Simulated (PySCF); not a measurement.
Compound: C3H5FS.
Atom-mapped SMILES: `[CH3:1][C@@:2]1([F:3])[CH2:4][S:5]1` (hydrogens: H6, H7, H8 on C1; H9, H10 on C4)

All values: CAM-B3LYP/def2-SVPD (PySCF, non-relativistic), on one gas-phase PBE0-D3(BJ)/def2-SVP geometry that isn't relaxed in the solvent. The solvent is an IEF-PCM continuum (cavity from Bondi-type radii × 1.2), and excitations are vertical TDDFT with non-equilibrium linear response and a frozen core. Specific hydrogen bonds and non-electrostatic terms are outside this model.

Gas-phase singlets (H = HOMO, L = LUMO):

```
state  E (eV)  λ (nm)      f  leading configurations
   S1   4.900     253  0.000                 H→L 89%
   S2   6.468     192  0.018               H→L+2 90%
   S3   6.808     182  0.029               H→L+1 79%
   S4   7.196     172  0.030               H-1→L 82%
   S5   7.457     166  0.072    H→L+3 69%, H→L+4 17%
```

**Question.** How does the list change in chloroform (ε = 4.711)?

**Answer.** 
```
state  E (eV)  λ (nm)      f  leading configurations  change by rank (eV)
   S1   4.964     250  0.000                 H→L 92%               +0.064
   S2   6.458     192  0.030     H→L+1 86%, H→L+2 8%               -0.010
   S3   6.939     179  0.048     H→L+2 72%, H→L+1 8%               +0.131
   S4   7.190     172  0.059               H-1→L 85%               -0.006
   S5   7.466     166  0.124               H→L+3 86%               +0.009
```

**Question.** Give the list for dichloromethane (ε = 8.93), n² = 2.03.

**Answer.** 
```
state  E (eV)  λ (nm)      f  leading configurations  change by rank (eV)
   S1   4.982     249  0.000                 H→L 92%               +0.082
   S2   6.461     192  0.031               H→L+1 89%               -0.007
   S3   6.971     178  0.049               H→L+2 74%               +0.163
   S4   7.192     172  0.059               H-1→L 85%               -0.004
   S5   7.473     166  0.124               H→L+3 88%               +0.016
```

**Question.** The ground-state energy changes by -0.146 eV from gas to dichloromethane. By how much does the total energy of gas-phase S1 change?

**Answer.** E(S1) = E(S0) + excitation energy, so it changes by -0.146 + 0.082 = -0.064 eV: it is lowered less than the ground state, which is what a blue shift means. This is the vertical state, with the slow part of the continuum still set for S0.

**Question.** How do the frontier levels move from gas to dichloromethane?

**Answer.** 
```csv
orbital,gas (eV),solvent (eV),change (eV),"Löwdin shares, gas","Löwdin shares, solvent"
LUMO+2,1.50,1.58,+0.08,"S5 82 %, C2 6 %, C4 4 %","S5 35 %, C1 17 %, F3 8 %, H6 8 %"
LUMO+1,1.37,1.42,+0.05,"S5 26 %, C1 22 %, H6 11 %, C4 9 %","S5 77 %, C4 6 %, C1 4 %"
LUMO,0.69,0.76,+0.07,"S5 53 %, C4 18 %, C2 10 %, H9 6 %","S5 57 %, C4 17 %, C2 11 %"
HOMO,-8.33,-8.39,-0.06,"S5 75 %, C4 10 %, C2 6 %","S5 75 %, C4 10 %, C2 6 %"
HOMO-1,-9.96,-9.92,+0.04,"S5 36 %, C2 22 %, F3 15 %, C4 12 %","S5 36 %, C2 22 %, F3 14 %, C4 12 %"
HOMO-2,-10.69,-10.61,+0.08,"S5 37 %, C4 30 %, C2 12 %, F3 9 %","S5 37 %, C4 29 %, C2 12 %, F3 8 %"
HOMO-3,-12.57,-12.47,+0.10,"F3 41 %, C1 22 %, H6 12 %, S5 8 %","F3 32 %, C1 30 %, H6 17 %, C2 5 %"
```

The HOMO–LUMO gap goes from 9.03 to 9.15 eV. Rows go by rank; for LUMO+1 and LUMO+2 the atom shares or the degeneracy differ between the runs, so the row needn't follow one orbital.

Timing: 3 timed runs behind this (TDDFT CAM-B3LYP/def2-SVPD; inputs of 10 atoms) took 21 to 41 s of wall time each, on one thread (processor not recorded).
